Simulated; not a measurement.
We consider zinc-blende HgTe, described by r²SCAN0 (PAW).

Numerical settings: plane-wave cutoff 520 eV, 8×8×8 k mesh, Fermi–Dirac smearing 0.01 eV, scalar-relativistic PAW data made under PBE.

The direct gap at Γ against volume; x = 100 ln(V/34.661 Å³). One gap is withheld.

```tsv
V (Å³/atom)	x	gap (eV)
32.894	-5.23	0.763
33.759	-2.64	0.675
34.661	0.00	0.586
35.491	2.37	0.507
36.356	4.77	?
```

Problem. Fit a straight line to the rows shown, give the volume deformation potential and predict the withheld gap.

Solution. Means of the 4 rows: x̄ = -1.375, ȳ = 0.6328 eV. Σ(x − x̄)(y − ȳ) = -1.0908 and Σ(x − x̄)² = 32.377, so the slope is -0.0337 eV per unit of x, and dE_g/d ln V = -3.4 eV. At x = 4.77: 0.6328 + (-0.0337) × (4.77 − (-1.375)) = 0.426 eV. The run gives 0.428 eV, 0.002 eV above the line.

Spin–orbit coupling is not included; with these elements it can move the gap by several tenths of an eV or more. Real HgTe is a zero-gap semimetal with inverted bands at Γ, so the open gap here belongs to this level of theory, not to the material.

The program is a quantum-chemistry and plane-wave code.
